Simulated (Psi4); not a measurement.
# U-r2SCAN/def2-TZVPPD run of O2F (SMILES [O]OF)

What is the energy change on altering one bond length of O2F at U-r2SCAN/def2-TZVPPD? 

Program for the calculation: Psi4 1.11.

5 further runs of the same task are left out: 3 that didn't finish, 2 set aside as unsound or not needed.

## (1) Starting point

The species is O2F (3 atoms), meant as a doublet with charge 0. SMILES: `[O]OF`. The coordinates come from a PBE0-D4/def2-TZVP relaxation.

Bond lengths: O1–O2 1.181 Å. A long bond or contact: O2–F3 1.573 Å.

## (2) A single-point energy at U-r2SCAN/def2-TZVPPD

Contents of job.py:

```python
import psi4

psi4.set_memory('2200 MB')
psi4.set_num_threads(1)
psi4.core.set_output_file('run.log', False)

m = psi4.geometry("""
0 2
O      0.933400    -0.295440     0.482240
O      0.133270     0.497870     0.127930
F     -1.066650    -0.202430    -0.610160
units angstrom
symmetry c1
""")

options = {'reference': 'uks', 'puream': True, 'e_convergence': 1e-09, 'd_convergence': 1e-08, 'scf_type': 'pk', 'dft_radial_points': 99, 'dft_spherical_points': 590, 'maxiter': 100}
psi4.set_options(options)

result, w = psi4.energy('r2scan/def2-TZVPPD', molecule=m, return_wfn=True)
print(f'total energy {result:.8f} hartree = {result * 27.211386:.5f} eV')
for k, v in sorted(psi4.core.scalar_variables().items()):
    print(f'{k:45s} {v:18.10f}')
```

Launch:

```bash
$ python job.py
```

run.log:

```text
[...]
  Running in c1 symmetry.
[...]
  Nuclear repulsion =   69.596692195353654
[...]
  Multiplicity = 2
[...]
  Nalpha       = 13
  Nbeta        = 12
[...]
    Number of basis functions: 120
[...]
   @UKS iter   1:  -250.00977407665292   -2.73262e-01   3.97970e-03 DIIS/ADIIS
[...]
   @UKS iter  16:  -250.08136985629363   -2.70006e-12   5.43992e-09 DIIS
[...]
   @S^2 Observed:                7.669153824E-01
[...]
    Orbital Energies [Eh]
    ---------------------
    Alpha Occupied:
       1A    -24.495125     2A    -19.218130     3A    -19.139334
       4A     -1.346509     5A     -1.115308     6A     -0.828092
       7A     -0.588152     8A     -0.587341     9A     -0.566033
      10A     -0.373946    11A     -0.360372    12A     -0.353996
      13A     -0.294832
    Alpha Virtual:
      14A     -0.178388    15A      0.056010    16A      0.060644
      17A      0.072299    18A      0.085872    19A      0.129415
      20A      0.132210    21A      0.137982    22A      0.158232
      23A      0.160440    24A      0.161839    25A      0.205866
[...]
  @UKS Final Energy:  -250.08136985629363
   => Energetics <=
    Nuclear Repulsion Energy =             69.5966921953536541
    One-Electron Energy =                -483.6797389439076369
    Two-Electron Energy =                 191.3254423549252579
    DFT Exchange-Correlation Energy =     -27.3237654626648663
    Empirical Dispersion Energy =           0.0000000000000000
    VV10 Nonlocal Energy =                  0.0000000000000000
    Total Energy =                       -250.0813698562936338
[...]
 Multipole Moments:
 ------------------------------------------------------------------------------------
     Multipole            Electronic (a.u.)      Nuclear  (a.u.)        Total (a.u.)
 ------------------------------------------------------------------------------------
 L = 1.  Multiply by 2.5417464519 to convert [e a0] to [Debye]
 Dipole X            :         -0.4985943            1.0974127            0.5988184
 Dipole Y            :          0.0455262            0.1816294            0.2271556
 Dipole Z            :          0.0000000           -0.0000000            0.0000000
 Magnitude           :                                                    0.6404554
[...]
```

On the terminal:

```text
total energy -250.08136986 hartree = -6805.06069 eV
CURRENT ENERGY                                   -250.0813698563
CURRENT REFERENCE ENERGY                         -250.0813698563
DD SOLVATION ENERGY                                 0.0000000000
DFT FUNCTIONAL TOTAL ENERGY                      -250.0813698563
DFT TOTAL ENERGY                                 -250.0813698563
DFT VV10 ENERGY                                     0.0000000000
DFT XC ENERGY                                     -27.3237654627
GRID ELECTRONS ALPHA                               12.9999998407
GRID ELECTRONS BETA                                11.9999998685
GRID ELECTRONS TOTAL                               24.9999997092
NUCLEAR REPULSION ENERGY                           69.5966921954
ONE-ELECTRON ENERGY                              -483.6797389439
PCM POLARIZATION ENERGY                             0.0000000000
PE ENERGY                                           0.0000000000
SCF ITERATION ENERGY                             -250.0813698563
SCF ITERATIONS                                     16.0000000000
SCF TOTAL ENERGY                                 -250.0813698563
TWO-ELECTRON ENERGY                               191.3254423549
XC GRID RADIAL POINTS                              99.0000000000
XC GRID SPHERICAL POINTS                          590.0000000000
XC GRID TOTAL POINTS                           172592.0000000000
```

Run time: 31 s. Hardware: 1 thread of Intel Xeon 6975P-C (Granite Rapids), shared host; peak memory 0.75 GiB.

## (3) The distorted shape: energy and forces at U-r2SCAN/def2-TZVPPD

Contents of job.py:

```python
import psi4

psi4.set_memory('2200 MB')
psi4.set_num_threads(1)
psi4.set_output_file('fo2.out', False)

mol = psi4.geometry("""
0 2
O      1.053414    -0.414432     0.535384
O      0.133270     0.497870     0.127930
F     -1.066650    -0.202430    -0.610160
symmetry c1
no_reorient
no_com
""")

psi4.set_options({
    'basis': 'def2-TZVPPD',
    'reference': 'uks',
    'puream': True,
    'e_convergence': 1e-09,
    'd_convergence': 1e-08,
    'scf_type': 'pk',
    'dft_radial_points': 99,
    'dft_spherical_points': 590,
    'maxiter': 100,
})

E, wfn = psi4.gradient('r2scan', molecule=mol, return_wfn=True)
print('gradient / Eh bohr^-1')
print(E.np.round(6))
print(f'energy = {wfn.energy():.10f} Eh')
```

Launch:

```bash
$ python job.py
```

fo2.out:

```text
[...]
  Running in c1 symmetry.
[...]
  Nuclear repulsion =   64.902218334386149
[...]
  Multiplicity = 2
[...]
  Nalpha       = 13
  Nbeta        = 12
[...]
    Number of basis functions: 120
[...]
   @UKS iter   1:  -249.97611365136351   -5.45123e-01   4.15605e-03 DIIS/ADIIS
[...]
   @UKS iter  16:  -250.05781902480339   -2.16005e-11   8.10503e-09 DIIS
[...]
   @S^2 Observed:                7.711932140E-01
[...]
    Orbital Energies [Eh]
    ---------------------
    Alpha Occupied:
       1A    -24.527965     2A    -19.211362     3A    -19.136955
       4A     -1.227214     5A     -1.115487     6A     -0.863882
       7A     -0.558462     8A     -0.524117     9A     -0.521102
      10A     -0.394447    11A     -0.378982    12A     -0.363549
      13A     -0.325682
    Alpha Virtual:
      14A     -0.205061    15A     -0.038085    16A      0.060100
      17A      0.072801    18A      0.074870    19A      0.088712
      20A      0.129889    21A      0.132636    22A      0.138444
      23A      0.158413    24A      0.159551    25A      0.201244
[...]
  @UKS Final Energy:  -250.05781902480339
   => Energetics <=
    Nuclear Repulsion Energy =             64.9022183343861485
    One-Electron Energy =                -474.5923223946583107
    Two-Electron Energy =                 186.8184100206659082
    DFT Exchange-Correlation Energy =     -27.1861249851971323
    Empirical Dispersion Energy =           0.0000000000000000
    VV10 Nonlocal Energy =                  0.0000000000000000
    Total Energy =                       -250.0578190248033934
[...]
 Multipole Moments:
 ------------------------------------------------------------------------------------
     Multipole            Electronic (a.u.)      Nuclear  (a.u.)        Total (a.u.)
 ------------------------------------------------------------------------------------
 L = 1.  Multiply by 2.5417464519 to convert [e a0] to [Debye]
 Dipole X            :          0.5198221           -0.2010253            0.3187968
 Dipole Y            :          2.3476428           -2.1814356            0.1662072
 Dipole Z            :          0.5433889           -0.3494633            0.1939256
 Magnitude           :                                                    0.4084891
[...]
  -Total Gradient:
     Atom            X                  Y                   Z
    ------   -----------------  -----------------  -----------------
       1        0.084901899027    -0.080808552470     0.037964493761
       2       -0.071794123810     0.085813168571    -0.030191069402
       3       -0.012905907663    -0.004973157924    -0.007658698923
[...]
```

On the terminal:

```text
gradient / Eh bohr^-1
[[ 0.084902 -0.080809  0.037964]
 [-0.071794  0.085813 -0.030191]
 [-0.012906 -0.004973 -0.007659]]
energy = -250.0578190248 Eh
```

Run time: 37 s. Hardware: 1 thread of Intel Xeon 6975P-C (Granite Rapids), shared host; peak memory 0.75 GiB.

## (4) Summary of results

At U-r2SCAN/def2-TZVPPD:

| quantity | value |
| --- | --- |
| first shape: total energy | -250.08137 Eh |
| first shape: dipole moment | 1.63 D |
| first shape: HOMO energy (highest over α and β) | -8.02 eV |
| first shape: LUMO energy (lowest over α and β) | -5.26 eV |
| first shape: ⟨S²⟩ | 0.767 |
| distorted shape: total energy | -250.05782 Eh |
| distorted shape: dipole moment | 1.04 D |
| distorted shape: HOMO energy (highest over α and β) | -8.86 eV |
| distorted shape: LUMO energy (lowest over α and β) | -6.17 eV |
| distorted shape: ⟨S²⟩ | 0.771 |
| distorted shape: largest force on an atom | 6.335 eV/Å |
| energy change with the O1–O2 bond stretched from 1.181 to 1.358 Å | 0.641 eV |

With the O1–O2 bond stretched from 1.181 to 1.358 Å the energy rises by 0.64 eV (14.8 kcal/mol). The first shape isn't relaxed at this level, so the change isn't measured from a minimum.
